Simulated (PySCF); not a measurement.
Isomers of C4H9NO.

All values: PBE0/def2-SVPD (PySCF) at GFN2-xTB geometries, gas phase, one conformer each. Core orbitals are frozen in the response; Δα² is half the sum of the squared differences of the principal polarisabilities.

Question: Rank by dipole moment, lowest first.
A. `[CH2:1]1[CH2:2][O:3][CH2:4][CH2:5][NH:6]1` with N6–C1–C2–O3 -56°, C1–C2–O3–C4 57°, C2–O3–C4–C5 -57°, O3–C4–C5–N6 56°
B. `[H]/[N:6]=[CH:5]\[CH2:4][CH2:3][O:2][CH3:1]` with C1–O2–C3–C4 176°, O2–C3–C4–C5 -67°, C3–C4–C5–N6 -128°
C. `[CH3:1][CH2:2][CH2:3][NH:4][CH:5]=[O:6]` with C1–C2–C3–N4 -63°, C2–C3–N4–C5 116°, C3–N4–C5–O6 3°

Answer: A (1.19 D), B (3.20 D), C (3.99 D).

Question: Rank by polarisability anisotropy Δα, lowest first.
A. `[H]/[N:6]=[CH:5]\[CH2:4][CH2:3][O:2][CH3:1]` with C1–O2–C3–C4 176°, O2–C3–C4–C5 -67°, C3–C4–C5–N6 -128°
B. `[CH2:1]1[CH2:2][O:3][CH2:4][CH2:5][NH:6]1` with N6–C1–C2–O3 -56°, C1–C2–O3–C4 57°, C2–O3–C4–C5 -57°, O3–C4–C5–N6 56°
C. `[CH3:1][CH2:2][CH2:3][NH:4][CH:5]=[O:6]` with C1–C2–C3–N4 -63°, C2–C3–N4–C5 116°, C3–N4–C5–O6 3°
D. `[CH3:1][CH2:2][NH:3][C:4]([CH3:5])=[O:6]` with C1–C2–N3–C4 -113°, C2–N3–C4–C5 177°

Answer: B (1.39 Å³), C (2.07 Å³), D (3.08 Å³), A (3.58 Å³).

Question: Rank by HOMO energy, lowest first.
A. `[CH2:1]1[CH2:2][O:3][CH2:4][CH2:5][NH:6]1` with N6–C1–C2–O3 -56°, C1–C2–O3–C4 57°, C2–O3–C4–C5 -57°, O3–C4–C5–N6 56°
B. `[CH3:1][CH2:2][CH2:3][NH:4][CH:5]=[O:6]` with C1–C2–C3–N4 -63°, C2–C3–N4–C5 116°, C3–N4–C5–O6 3°
C. `[H]/[N:6]=[CH:5]\[CH2:4][CH2:3][O:2][CH3:1]` with C1–O2–C3–C4 176°, O2–C3–C4–C5 -67°, C3–C4–C5–N6 -128°

Answer: B (-7.51 eV), C (-7.18 eV), A (-6.23 eV).

All values together:

| SMILES | μ (D) | HOMO (eV) | LUMO (eV) | α (Å³) | Δα (Å³) |
| --- | --- | --- | --- | --- | --- |
| C1COCCN1 | 1.19 | -6.23 | 0.74 | 8.79 | 1.39 |
| [H]/N=C\CCOC | 3.20 | -7.18 | -0.05 | 9.33 | 3.58 |
| CCCNC=O | 3.99 | -7.51 | 0.43 | 9.10 | 2.07 |
| CCNC(C)=O | 3.86 | -7.30 | 0.43 | 9.17 | 3.08 |

Conformers: `[CH2:1]1[CH2:2][O:3][CH2:4][CH2:5][NH:6]1` with N6–C1–C2–O3 -56°, C1–C2–O3–C4 57°, C2–O3–C4–C5 -57°, O3–C4–C5–N6 56°; `[H]/[N:6]=[CH:5]\[CH2:4][CH2:3][O:2][CH3:1]` with C1–O2–C3–C4 176°, O2–C3–C4–C5 -67°, C3–C4–C5–N6 -128°; `[CH3:1][CH2:2][CH2:3][NH:4][CH:5]=[O:6]` with C1–C2–C3–N4 -63°, C2–C3–N4–C5 116°, C3–N4–C5–O6 3°; `[CH3:1][CH2:2][NH:3][C:4]([CH3:5])=[O:6]` with C1–C2–N3–C4 -113°, C2–N3–C4–C5 177°.

Run times: 4 timed runs behind this (TDDFT PBE0/def2-SVPD; inputs of 15 atoms) needed 22 to 39 s of wall time each, on one thread (processor not recorded).
